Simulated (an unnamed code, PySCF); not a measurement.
This PySCF input computes a r2SCAN/def2-TZVPD energy:

```python
from pyscf import gto, scf, dft

mol = gto.M(
    atom='''
    H    -0.00000000   -0.00000000   -1.53619030
    C    -0.00000000   -0.00000000   -0.47198407
    C     0.00000000    0.00000000    0.72801579
    ''',
    basis='def2-tzvpd',
    charge=0,
    spin=1,
    symmetry='C2v',
    verbose=4,
)

mf = dft.UKS(mol, xc='r2scan').density_fit(auxbasis='def2-universal-jkfit')
mf.grids.level = 4
mf.conv_tol = 1e-9
mf.max_cycle = 100
mf.max_memory = 1500
mf.kernel()
if not mf.converged:
    mf = mf.newton()
    mf.kernel(mf.make_rdm1())
mf.analyze()
```

**Question.** Write an input for the same energy in the unnamed code and say what it gives.

**Answer.** 
Unnamed-code input:
```yaml
crystal:
  periodic: [false, false, false]
  atoms:
    - {symbol: H, position_ang: [-0.00000000, -0.00000000, -1.53619030]}
    - {symbol: C, position_ang: [-0.00000000, -0.00000000, -0.47198407]}
    - {symbol: C, position_ang: [0.00000000, 0.00000000, 0.72801579]}
basis:
  gaussian:
    orbitals: def2-TZVPD
hamiltonian:
  xc: {name: r2SCAN}
magnetization: {spin_polarized: true, initial_magnetization: 1}
output: {forces: true}
```
It gives -76.59013 Eh, and PySCF -76.59015 Eh, a difference of 0.02 mEh, from the treatment of integrals and grids.

It need not be the lowest isomer of its formula.
